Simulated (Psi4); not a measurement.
# NO2F (nitryl fluoride) at HF/STO-3G

Aim: the energy change on altering one bond length of NO2F (nitryl fluoride) at HF/STO-3G, from 2 runs. 

Program for the calculation: Psi4 1.11.

2 further runs of the same task are left out: 2 set aside as unsound or not needed.

### 1 The structure to begin with

NO2F has 4 atoms, charge 0, and is taken as a singlet. As SMILES, `O=[N+]([O-])F`. The shape is that of a PBE0-D4/def2-TZVP optimisation.

Bond lengths: O1–N2 1.170 Å, N2–O3 1.170 Å, N2–F4 1.442 Å. Angles: O1–N2–O3 135.6°, O1–N2–F4 112.2°, O3–N2–F4 112.2°.

### 2 The energy at HF/STO-3G

File calc.dat:

```
memory 2200 mb

molecule molecule1 {
  O      0.188290     0.469930     1.120250
  N      0.079720    -0.071800     0.089140
  O      0.476580    -1.068680    -0.376880
  F     -0.744590     0.670550    -0.832510
  symmetry c1
  no_reorient
  no_com
}

set basis STO-3G
set puream true
set e_convergence 1e-09
set d_convergence 1e-08
set scf_type pk

energy_value, wavefunction = energy('scf', return_wfn=True)
```

The run is started by

```sh
psi4 calc.dat calc.out -n 1
```

calc.out, cut to the lines that bear on the results:

```text
[...]
  Running in c1 symmetry.
[...]
  Nuclear repulsion =  124.476506262533732
[...]
  Multiplicity = 1
[...]
  Nalpha       = 16
  Nbeta        = 16
[...]
    Number of basis functions: 20
[...]
   @RHF iter   1:  -298.90544466511614   -9.65427e-01   3.80513e-02 ADIIS/DIIS
[...]
   @RHF iter  11:  -299.23929738608348   -2.33058e-12   8.04756e-09 DIIS
[...]
    Orbital Energies [Eh]
    ---------------------
    Doubly Occupied:
       1A    -26.040167     2A    -20.365264     3A    -20.365251
       4A    -15.795659     5A     -1.671691     6A     -1.503732
       7A     -1.423658     8A     -0.857783     9A     -0.758046
      10A     -0.743211    11A     -0.678826    12A     -0.542594
      13A     -0.534680    14A     -0.432139    15A     -0.406911
      16A     -0.365779
[...]
  @RHF Final Energy:  -299.23929738608348
   => Energetics <=
    Nuclear Repulsion Energy =            124.4765062625337322
    One-Electron Energy =                -662.4608241182970687
    Two-Electron Energy =                 238.7450204696799005
    Total Energy =                       -299.2392973860834786
[...]
 Multipole Moments:
 ------------------------------------------------------------------------------------
     Multipole            Electronic (a.u.)      Nuclear  (a.u.)        Total (a.u.)
 ------------------------------------------------------------------------------------
 L = 1.  Multiply by 2.5417464519 to convert [e a0] to [Debye]
 Dipole X            :          1.4204286           -1.5577201           -0.1372916
 Dipole Y            :         -1.2792085            1.4028382            0.1236297
 Dipole Z            :          1.5881700           -1.7416661           -0.1534961
 Magnitude           :                                                    0.2401964
[...]
```

Run time: 3.6 s. Hardware: 1 thread of AMD EPYC 7R43 (Zen 3), shared host; peak memory 0.17 GiB.

### 3 The distorted shape: energy and forces at HF/STO-3G

File job.dat:

```
memory 2200 mb

molecule geom {
  0 1
  O      0.58952085     0.67757264     2.37826757
  N      0.38435329    -0.34614869     0.42975207
  O      1.13431000    -2.22997887    -0.45089810
  F     -1.40707118     1.26715585    -1.57321590
  units au
  symmetry c1
  no_reorient
  no_com
}

set puream true
set e_convergence 1e-09
set d_convergence 1e-08
set scf_type pk

energy_value, wavefunction = gradient("scf/STO-3G", return_wfn=True)
oeprop(wavefunction, "DIPOLE", "MAYER_INDICES", "WIBERG_LOWDIN_INDICES", title="SCF")
```

The run is started by

```sh
psi4 -n 1 job.dat job.out
```

job.out:

```text
[...]
  Running in c1 symmetry.
[...]
  Nuclear repulsion =  118.641498282429524
[...]
  Multiplicity = 1
[...]
  Nalpha       = 16
  Nbeta        = 16
[...]
    Number of basis functions: 20
[...]
   @RHF iter   1:  -298.84021599685400   -1.10319e+00   3.60595e-02 DIIS/ADIIS
[...]
   @RHF iter  12:  -299.20312659139961   -1.70530e-13   3.16022e-09 DIIS
[...]
    Orbital Energies [Eh]
    ---------------------
    Doubly Occupied:
       1A    -25.989049     2A    -20.386015     3A    -20.385998
       4A    -15.772458     5A     -1.636421     6A     -1.459789
       7A     -1.424412     8A     -0.839687     9A     -0.737934
      10A     -0.735421    11A     -0.668509    12A     -0.513353
      13A     -0.509763    14A     -0.439109    15A     -0.378952
      16A     -0.366836
[...]
  @RHF Final Energy:  -299.20312659139961
   => Energetics <=
    Nuclear Repulsion Energy =            118.6414982824295237
    One-Electron Energy =                -651.2018419356195409
    Two-Electron Energy =                 233.3572170617903794
    Total Energy =                       -299.2031265913996094
[...]
  -Total Gradient:
     Atom            X                  Y                   Z
    ------   -----------------  -----------------  -----------------
       1       -0.016579993423    -0.085861949037    -0.161923674054
       2        0.153059848568    -0.137843433740     0.171130232250
       3       -0.062020294247     0.156648616648     0.074046567748
       4       -0.074459560898     0.067056766128    -0.083253125944
[...]
 Multipole Moments:
 ------------------------------------------------------------------------------------
     Multipole            Electronic (a.u.)      Nuclear  (a.u.)        Total (a.u.)
 ------------------------------------------------------------------------------------
 L = 1.  Multiply by 2.5417464519 to convert [e a0] to [Debye]
 Dipole X            :         -3.8735738            3.8174792           -0.0560946
 Dipole Y            :          3.4883955           -3.4378880            0.0505075
 Dipole Z            :         -4.3309896            4.2682772           -0.0627125
 Magnitude           :                                                    0.0981350
[...]
```

It took 3.6 s on 1 thread of AMD EPYC 7R43 (Zen 3), shared host; peak memory 0.18 GiB.

### 4 Outcome

Level: HF/STO-3G.

```
                                                         quantity          value
                                        first shape: total energy  -299.23930 Eh
                                       first shape: dipole moment         0.61 D
                                         first shape: HOMO energy       -9.95 eV
                                         first shape: LUMO energy        5.46 eV
                                       first shape: HOMO–LUMO gap       15.42 eV
                                    distorted shape: total energy  -299.20313 Eh
                                   distorted shape: dipole moment         0.25 D
                                     distorted shape: HOMO energy       -9.98 eV
                                     distorted shape: LUMO energy        5.35 eV
                                   distorted shape: HOMO–LUMO gap       15.34 eV
                        distorted shape: largest force on an atom    13.771 eV/Å
energy change with the N2–F4 bond stretched from 1.442 to 1.659 Å       0.984 eV
```

What this shows: With the N2–F4 bond stretched from 1.442 to 1.659 Å the energy rises by 0.98 eV (22.7 kcal/mol). The first shape isn't relaxed at this level, so the change isn't measured from a minimum. The minimal basis adds a large error of its own.
